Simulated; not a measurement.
Born–Oppenheimer molecular dynamics of BClH3 (5 atoms, charge 0, multiplicity 2). It starts at the highest image of a converged band. Of that band: A vibrational analysis at the climbing image gives 2 clearly imaginary modes (811i, 308i cm⁻¹): a point of higher order. A lower path may pass nearby, or the ends, which weren't checked, may share the extra mode.

Level of theory: UKS PBE-D4/def2-SVP.

| Quantity | Value |
| --- | --- |
| ensemble | NVE (velocity Verlet) |
| time step | 0.5 fs |
| steps asked | 200 |
| starting velocities drawn for | 300 K |
| seed | 2394 |

First frame:

```xyz
5
Properties=species:S:1:pos:R:3
B 0.000 0.000 -0.068
Cl 0.000 0.000 2.256
H 1.098 0.000 -0.579
H -1.098 0.000 -0.579
H 0.000 0.000 3.669
```

Problem. How far do the bonds stretch over the last three quarters of this one trajectory? (Pairs bonded in most of those frames.)

Solution. 
| bond | mean (Å) | spread (Å) | shortest | longest |
| --- | --- | --- | --- | --- |
| B1–Cl2 | 1.799 | 0.135 | 1.62 | 2.12 |
| B1–H3 | 1.218 | 0.014 | 1.19 | 1.24 |
| B1–H4 | 1.217 | 0.016 | 1.18 | 1.25 |

Pairs bonded in part of these frames only: Cl2–H5 23 %.

Mean temperature of the second half: 2919 K. The conserved energy stayed within 0.096 meV per atom of its start (net change -0.03 meV per atom), so the integration is sound. The kinetic energy rose, since the run started high on the potential surface and went downhill. It ends in pieces (BClH2 + H), so much of that is their flight and rotation, not heat. A run of 0.1 ps of so small a system gives no equilibrium averages.

Time of the run: 4 min on 1 thread of Arm Neoverse V1 (shared host), peak memory 0.099 GiB.
